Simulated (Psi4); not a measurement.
# NO2 (SMILES [O]N=O) at UOMP2/cc-pVTZ (density fitting for correlation)

Aim: the vertical doublet–quartet gap of NO2 at UOMP2/cc-pVTZ (density fitting for correlation), from 2 runs. 

Program for the calculation: Psi4 1.11.

2 further runs of the same task are left out: 1 that didn't finish, 1 set aside as unsound or not needed.

**1. The molecule**

NO2: 3 atoms, total charge 0, spin state doublet. As SMILES, `[O]N=O`. The shape is that of a PBE0-D4/def2-TZVP optimisation.

Bond lengths: O1–N2 1.183 Å, N2–O3 1.183 Å. Angles: O1–N2–O3 134.8°.

**2. The energy at UOMP2/cc-pVTZ (density fitting for correlation)**

The input, no2.xyz:

```xyz
3
NO2
O      0.209760    -1.082190     0.000620
N     -0.265470    -0.009110    -0.145890
O      0.055690     1.091300     0.145270
```

The input, calc.py:

```python
import psi4

psi4.set_memory(2200000000)
psi4.set_num_threads(1)
psi4.set_output_file('no2.out', False)

with open('no2.xyz') as f:
    atoms = ''.join(f.readlines()[2:])
mol = psi4.geometry('0 2\n' + atoms + 'symmetry c1\nno_reorient\nno_com')

options = {'reference': 'uhf', 'puream': True, 'e_convergence': 1e-09, 'd_convergence': 1e-08, 'scf_type': 'pk', 'num_frozen_docc': 3, 'maxiter': 100}
psi4.set_options(options)

energy_value = psi4.energy("omp2/cc-pVTZ")
print(f'omp2/cc-pVTZ energy: {energy_value:.10f} Eh')
```

Started as:

```sh
$ python calc.py
```

no2.out:

```text
Psi4 1.11 release

   => Loading Basis Set <=

    Name: CC-PVTZ
    Role: ORBITAL
    Keyword: BASIS

         ---------------------------------------------------------
                                   SCF
                              UHF Reference
                        1 Threads,   2098 MiB Core
         ---------------------------------------------------------

  ==> Geometry <==

    Molecular point group: c1
    Full point group: C1

    Geometry (in Angstrom), charge = 0, multiplicity = 2:

       Center              X                  Y                   Z               Mass
    ------------   -----------------  -----------------  -----------------  -----------------
         O            0.209760000000    -1.082190000000     0.000620000000    15.994914619570
         N           -0.265470000000    -0.009110000000    -0.145890000000    14.003074004430
         O            0.055690000000     1.091300000000     0.145270000000    15.994914619570

  Running in c1 symmetry.

  Rotational constants: A =      8.34342  B =      0.44202  C =      0.41978 [cm^-1]
  Rotational constants: A = 250129.38162  B =  13251.45142  C =  12584.73257 [MHz]
  Nuclear repulsion =   65.620562169471697

  Charge       = 0
  Multiplicity = 2
  Electrons    = 23
  Nalpha       = 12
  Nbeta        = 11

  ==> Algorithm <==

  SCF Algorithm Type is PK.
  DIIS enabled.
  MOM disabled.
  Fractional occupation disabled.
  Guess Type is SAD.
  Energy threshold   = 1.00e-09
  Density threshold  = 1.00e-08
  Integral threshold = 1.00e-12

  ==> Primary Basis <==

  Basis Set: CC-PVTZ
    Blend: CC-PVTZ
    Number of shells: 30
    Number of basis functions: 90
    Number of Cartesian functions: 105
    Spherical Harmonics?: true
    Max angular momentum: 3

  ==> Integral Setup <==

  Using in-core PK algorithm.
   Calculation information:
      Number of atoms:                   3
      Number of AO shells:              30
      Number of primitives:             78
      Number of atomic orbitals:       105
      Number of basis functions:        90

      Integral cutoff                 1.00e-12
      Number of threads:                 1

  Performing in-core PK
  Using 16773120 doubles for integral storage.
  We computed 108255 shell quartets total.
  Whereas there are 108345 unique shell quartets.

  ==> DiskJK: Disk-Based J/K Matrices <==

    J tasked:                  Yes
    K tasked:                  Yes
    wK tasked:                  No
    Memory [MiB]:             1573
    Schwarz Cutoff:          1E-12

  Minimum eigenvalue in the overlap matrix is 2.3291767541E-03.
  Reciprocal condition number of the overlap matrix is 5.2138242155E-04.
    Using symmetric orthogonalization.

  ==> Pre-Iterations <==

  SCF Guess: Superposition of Atomic Densities via on-the-fly atomic UHF (no occupation information).

   -------------------------
    Irrep   Nso     Nmo
   -------------------------
     A         90      90
   -------------------------
    Total      90      90
   -------------------------

  ==> Iterations <==

                        Total Energy        Delta E     RMS |[F,P]|

   @UHF iter SAD:  -203.54951202897152   -2.03550e+02   0.00000e+00
   @UHF iter   1:  -204.01046997759593   -4.60958e-01   5.85975e-03 DIIS/ADIIS
   @UHF iter   2:  -204.05537777699425   -4.49078e-02   4.66154e-03 DIIS/ADIIS
   @UHF iter   3:  -204.11098898670824   -5.56112e-02   5.51102e-04 DIIS/ADIIS
   @UHF iter   4:  -204.11252387577900   -1.53489e-03   1.63173e-04 DIIS/ADIIS
   @UHF iter   5:  -204.11271224235011   -1.88367e-04   5.60266e-05 DIIS
   @UHF iter   6:  -204.11273932533615   -2.70830e-05   1.77441e-05 DIIS
   @UHF iter   7:  -204.11274292134897   -3.59601e-06   8.42257e-06 DIIS
   @UHF iter   8:  -204.11274407087035   -1.14952e-06   4.37337e-06 DIIS
   @UHF iter   9:  -204.11274451518597   -4.44316e-07   2.23962e-06 DIIS
   @UHF iter  10:  -204.11274466341905   -1.48233e-07   1.00676e-06 DIIS
   @UHF iter  11:  -204.11274468846082   -2.50418e-08   5.99842e-07 DIIS
   @UHF iter  12:  -204.11274469251271   -4.05188e-09   2.45875e-07 DIIS
   @UHF iter  13:  -204.11274469356690   -1.05419e-09   8.78577e-08 DIIS
   @UHF iter  14:  -204.11274469370801   -1.41114e-10   5.19414e-08 DIIS
   @UHF iter  15:  -204.11274469374709   -3.90799e-11   2.09024e-08 DIIS
   @UHF iter  16:  -204.11274469375513   -8.04334e-12   6.49892e-09 DIIS
  Energy and wave function converged.

  ==> Post-Iterations <==

   @Spin Contamination Metric:   1.915702190E-02
   @S^2 Expected:                7.500000000E-01
   @S^2 Observed:                7.691570219E-01
   @S   Expected:                5.000000000E-01
   @S   Observed:                5.000000000E-01

    Orbital Energies [Eh]
    ---------------------

    Alpha Occupied:

       1A    -20.683120     2A    -20.683070     3A    -15.874976
       4A     -1.687416     5A     -1.505309     6A     -0.967369
       7A     -0.839460     8A     -0.805923     9A     -0.770681
      10A     -0.596586    11A     -0.528700    12A     -0.497007

    Alpha Virtual:

      13A      0.085394    14A      0.377602    15A      0.429221
      16A      0.540748    17A      0.565694    18A      0.592989
      19A      0.670245    20A      0.734883    21A      0.779439
[... 22 lines of this table left out ...]
      88A      8.229918    89A     12.823274    90A     14.429026

    Beta Occupied:

       1A    -20.668823     2A    -20.668750     3A    -15.851725
       4A     -1.644808     5A     -1.464229     6A     -0.881501
       7A     -0.757712     8A     -0.752874     9A     -0.719496
      10A     -0.525662    11A     -0.496459

    Beta Virtual:

      12A      0.045495    13A      0.116647    14A      0.391634
      15A      0.444659    16A      0.573781    17A      0.590527
      18A      0.625758    19A      0.672827    20A      0.741625
[... 22 lines of this table left out ...]
      87A      8.055414    88A      8.247408    89A     12.836625
      90A     14.444517

    Final Occupation by Irrep:
              A
    DOCC [    11 ]
    SOCC [     1 ]
    NA   [    12 ]
    NB   [    11 ]

  @UHF Final Energy:  -204.11274469375513

   => Energetics <=

    Nuclear Repulsion Energy =             65.6205621694716967
    One-Electron Energy =                -409.5949572181649501
    Two-Electron Energy =                 139.8616503549381491
    Total Energy =                       -204.1127446937551326

  UHF NO Occupations:
  HONO-2 :   10  A 1.9969964
  HONO-1 :   11  A 1.9946319
  HONO-0 :   12  A 1.0000000
  LUNO+0 :   13  A 0.0053681
  LUNO+1 :   14  A 0.0030036
  LUNO+2 :   15  A 0.0006149
  LUNO+3 :   16  A 0.0003291

Computation Completed

Properties will be evaluated at   0.000000,   0.000000,   0.000000 [a0]

Properties computed using the SCF density matrix

 Multipole Moments:

 ------------------------------------------------------------------------------------
     Multipole            Electronic (a.u.)      Nuclear  (a.u.)        Total (a.u.)
 ------------------------------------------------------------------------------------

 L = 1.  Multiply by 2.5417464519 to convert [e a0] to [Debye]
 Dipole X            :         -0.7348328            0.5013632           -0.2334696
 Dipole Y            :         -0.0252385            0.0172154           -0.0080231
 Dipole Z            :         -0.4040006            0.2756921           -0.1283084
 Magnitude           :                                                    0.2665248

 ------------------------------------------------------------------------------------

	total time  =          3 seconds =       0.05 minutes
  Constructing Basis Sets for DFOCC...

   => Loading Basis Set <=

    Name: (CC-PVTZ AUX)
    Role: JKFIT
    Keyword: DF_BASIS_SCF

   => Loading Basis Set <=

    Name: (CC-PVTZ AUX)
    Role: RIFIT
    Keyword: DF_BASIS_CC

  Module DFOCC Options:
  ----------------------------------------------------------------------------
  ACTIVE                        => (empty)
  BASIS_RELATIVISTIC            => (empty)
  BENCH                         => (empty)
  CC_DIIS_MAX_VECS              => (empty)
  CC_DIIS_MIN_VECS              => (empty)
  CC_LAMBDA                     => (empty)
  CC_MAXITER                    => (empty)
  CC_TYPE                       => (empty)
  CHOLESKY                      => FALSE           !
  CHOLESKY_TOLERANCE            => (empty)
  CI_TYPE                       => (empty)
  COMPUT_S2                     => (empty)
  CUBEPROP_BASIS_FUNCTIONS      => (empty)
  CUBEPROP_FILEPATH             => (empty)
  CUBEPROP_ISOCONTOUR_THRESHOLD => (empty)
  CUBEPROP_ORBITALS             => (empty)
  CUBEPROP_TASKS                => (empty)
  CUBIC_BASIS_TOLERANCE         => (empty)
  CUBIC_BLOCK_MAX_POINTS        => (empty)
  CUBIC_GRID_OVERAGE            => (empty)
  CUBIC_GRID_SPACING            => (empty)
  CUTOFF                        => (empty)
  DDX                           => (empty)
  DEBUG                         => (empty)
  DERTYPE                       => (empty)
  DF_BASIS_CC                   => (empty)
  DIE_IF_NOT_CONVERGED          => (empty)
  DKH_ORDER                     => (empty)
  DOCC                          => (empty)
  DO_DIIS                       => (empty)
  DO_LEVEL_SHIFT                => (empty)
  DO_SCS                        => FALSE           !
  DO_SOS                        => FALSE           !
  E3_SCALE                      => (empty)
  EKT_IP                        => (empty)
  EXTERNAL_POTENTIAL_SYMMETRY   => (empty)
  E_CONVERGENCE                 => 1e-09           !
  FREEZE_CORE                   => (empty)
  FREEZE_CORE_POLICY            => (empty)
  FROZEN_DOCC                   => (empty)
  FROZEN_UOCC                   => (empty)
  HESS_TYPE                     => (empty)
  INTEGRAL_CUTOFF               => (empty)
  INTEGRAL_PACKAGE              => (empty)
  LEVEL_SHIFT                   => (empty)
  LINEQ_SOLVER                  => (empty)
  LITERAL_CFOUR                 => (empty)
  LS_THC_BASIS_TOLERANCE        => (empty)
  LS_THC_DF                     => (empty)
  LS_THC_PRUNING_SCHEME         => (empty)
  LS_THC_RADIAL_POINTS          => (empty)
  LS_THC_SPHERICAL_POINTS       => (empty)
  LS_THC_S_EPSILON              => (empty)
  LS_THC_WEIGHTS_TOLERANCE      => (empty)
  MAT_NUM_COLUMN_PRINT          => (empty)
  MAX_MOGRAD_CONVERGENCE        => (empty)
  MAX_RADIAL_MOMENT             => (empty)
  MBIS_D_CONVERGENCE            => (empty)
  MBIS_MAXITER                  => (empty)
  MBIS_PRUNING_SCHEME           => (empty)
  MBIS_RADIAL_POINTS            => (empty)
  MBIS_SPHERICAL_POINTS         => (empty)
  MOLDEN_WITH_VIRTUAL           => (empty)
  MOLDEN_WRITE                  => (empty)
  MO_DIIS_NUM_VECS              => (empty)
  MO_MAXITER                    => (empty)
  MO_STEP_MAX                   => (empty)
  MP2_AMP_TYPE                  => (empty)
  MP2_OS_SCALE                  => (empty)
  MP2_SOS_SCALE                 => (empty)
  MP2_SOS_SCALE2                => (empty)
  MP2_SS_SCALE                  => (empty)
  MP2_TYPE                      => (empty)
  MP_TYPE                       => (empty)
  NAT_ORBS                      => FALSE           !
  NUM_FROZEN_DOCC               => 3               !
  NUM_FROZEN_UOCC               => (empty)
  NUM_GPUS                      => (empty)
  OCC_ORBS_PRINT                => (empty)
  OEPROP                        => (empty)
  OO_SCALE                      => (empty)
  OPT_METHOD                    => (empty)
  ORBITAL_OPTIMIZER_PACKAGE     => (empty)
  ORB_OPT                       => TRUE            !
  ORB_RESP_SOLVER               => (empty)
  ORTH_TYPE                     => (empty)
  PARENT_SYMMETRY               => (empty)
  PCG_BETA_TYPE                 => (empty)
  PCG_CONVERGENCE               => (empty)
  PCG_MAXITER                   => (empty)
  PCM                           => (empty)
  PE                            => (empty)
  PPL_TYPE                      => (empty)
  PRINT                         => (empty)
  PRINT_NOONS                   => (empty)
  PROPERTIES                    => (empty)
  PROPERTIES_ORIGIN             => (empty)
  PUREAM                        => TRUE            !
  QCHF                          => (empty)
  QC_MODULE                     => (empty)
  RAS1                          => (empty)
  RAS2                          => (empty)
  RAS3                          => (empty)
  RAS4                          => (empty)
  READ_SCF_3INDEX               => (empty)
  REGULARIZATION                => (empty)
  REG_PARAM                     => (empty)
  RELATIVISTIC                  => (empty)
  REMP_A                        => (empty)
  RESTRICTED_DOCC               => (empty)
  RESTRICTED_UOCC               => (empty)
  RMS_MOGRAD_CONVERGENCE        => (empty)
  R_CONVERGENCE                 => (empty)
  SCF_TYPE                      => PK              !
  SCREENING                     => (empty)
  SCS_TYPE                      => (empty)
  SOCC                          => (empty)
  SOS_TYPE                      => (empty)
  TRIPLES_IABC_TYPE             => (empty)
  WFN                           => (empty)
  WFN_TYPE                      => DF-OMP2         !
  WRITER_FILE_LABEL             => (empty)
  ZORA_BASIS_TOLERANCE          => (empty)
  ZORA_NR_DEBUG                 => (empty)
  ZORA_PRUNING_SCHEME           => (empty)
  ZORA_RADIAL_POINTS            => (empty)
  ZORA_SPHERICAL_POINTS         => (empty)

	Warning: cc_lambda option is changed to TRUE
	For this residual convergence, default PCG convergence is:     1.00e-07
	For this energy convergence, default RMS orbital gradient is:     3.16e-07
	For this energy convergence, default MAX orbital gradient is:     2.00e-06

 ==============================================================================
 ==============================================================================
 ==============================================================================

                      DF-OMP2 (DF-OO-MP2)

 ==============================================================================
 ==============================================================================
 ==============================================================================

	MO Hessian type is changed to 'APPROX_DIAG'
	MO spaces...

	 FC   AOCC   BOCC  AVIR   BVIR   FV
	------------------------------------------
	  3     9     8    78     79     0
	Number of basis functions in the DF-HF basis: 237
	Number of basis functions in the DF-CC basis: 243

	Minimum required memory for amplitudes:     11.28 MB

	Computing DF-MP2 energy using SCF MOs (Canonical DF-MP2)...
	=======================================================================
	Nuclear Repulsion Energy (a.u.)    :    65.62056216947170
	DF-HF Energy (a.u.)                :  -204.11274469375513
	REF Energy (a.u.)                  :  -204.11274469375513
	Alpha-Alpha Contribution (a.u.)    :    -0.09034194729145
	Alpha-Beta Contribution (a.u.)     :    -0.48264795789385
	Beta-Beta Contribution (a.u.)      :    -0.09266108313265
	Scaled_SS Correlation Energy (a.u.):    -0.06100101014137
	Scaled_OS Correlation Energy (a.u.):    -0.57917754947262
	DF-SCS-MP2 Total Energy (a.u.)     :  -204.75292325336915
	DF-SOS-MP2 Total Energy (a.u.)     :  -204.74018703901714
	DF-SCS(N)-MP2 Total Energy (a.u.)  :  -204.43483002730153
	DF-MP2 Correlation Energy (a.u.)   :    -0.66565098831795
	DF-MP2 Total Energy (a.u.)         :  -204.77839568207310
	=======================================================================

	Number of alpha independent-pairs:963
	Number of beta independent-pairs :893

 ==============================================================================
 ================ Performing DF-OMP2 iterations... ============================
 ==============================================================================
	            Minimizing DF-MP2-L Functional
	            ------------------------------
 Iter       E_total           DE           RMS MO Grad      MAX MO Grad      RMS T2
 ----    ---------------    ----------     -----------      -----------     ----------
	successfully fired up coupled DIIS...
   1     -204.7960828236     -1.76e-02       3.47e-03         4.51e-02        3.59e-05
   2     -204.8007593025     -4.68e-03       2.05e-03         3.50e-02        2.05e-05
   3     -204.8031040258     -2.34e-03       9.84e-04         1.33e-02        2.07e-05
[... 20 lines of this table left out ...]
  24     -204.8038238945     -2.27e-13       1.17e-08         2.37e-07        7.97e-11

 ==============================================================================
 ======================== DF-OMP2 ITERATIONS ARE CONVERGED ====================
 ==============================================================================

	Computing MP2 energy using optimized MOs...
	=======================================================================
	Nuclear Repulsion Energy (a.u.)    :    65.62056216947170
	DF-HF Energy (a.u.)                :  -204.11274469375513
	REF Energy (a.u.)                  :  -204.08198790190019
	Alpha-Alpha Contribution (a.u.)    :    -0.09748160118332
	Alpha-Beta Contribution (a.u.)     :    -0.52025048394864
	Beta-Beta Contribution (a.u.)      :    -0.10410390742943
	Scaled_SS Correlation Energy (a.u.):    -0.06719516953759
	Scaled_OS Correlation Energy (a.u.):    -0.62430058073837
	DF-SCS-MP2 Total Energy (a.u.)     :  -204.77348365217617
	DF-SOS-MP2 Total Energy (a.u.)     :  -204.70628848263857
	DF-SCS(N)-MP2 Total Energy (a.u.)  :  -204.43677839705862
	DF-MP2 Correlation Energy (a.u.)   :    -0.69107920070644
	DF-MP2 Total Energy (a.u.)         :  -204.80382389446157
	=======================================================================

	=======================================================================
	================ DF-OMP2 FINAL RESULTS ================================
	=======================================================================
	Nuclear Repulsion Energy (a.u.)    :    65.62056216947170
	DF-HF Energy (a.u.)                :  -204.11274469375513
	REF Energy (a.u.)                  :  -204.08198790190019
	DF-SCS-OMP2 Total Energy (a.u.)    :  -204.77348365217617
	DF-SOS-OMP2 Total Energy (a.u.)    :  -204.70628848263857
	DF-SCS(N)-OMP2 Total Energy (a.u.) :  -204.43677839705862
	DF-OMP2 Correlation Energy (a.u.)  :    -0.69107920076218
	Edfomp2 - Eref (a.u.)              :    -0.72183599261712
	DF-OMP2 Total Energy (a.u.)        :  -204.80382389451731
	=======================================================================

	total time  =         24 seconds =       0.40 minutes
```

Standard output:

```text
omp2/cc-pVTZ energy: -204.8038238945 Eh
```

It took 29 s on 1 thread of Intel Xeon Platinum 8259CL at 2.50GHz (Skylake/Cascade Lake), shared host; peak memory 0.33 GiB.

[end of part 1 of 2]
